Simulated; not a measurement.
## How the surface energy of the (211) face of fcc Ca moves with the method

No measured value is used here.

| level (code) | value (J/m²) |
|---|---|
| LDA | 0.62 |
| PBE | 0.52 |
| r²SCAN | 0.57 |

Computed faces are unreconstructed. Each level is taken at its own relaxed cell. The program's density-functional and Hartree–Fock values are scalar-relativistic unless marked +SOC, with PAW data made under PBE.

The program is a code for electronic structure.
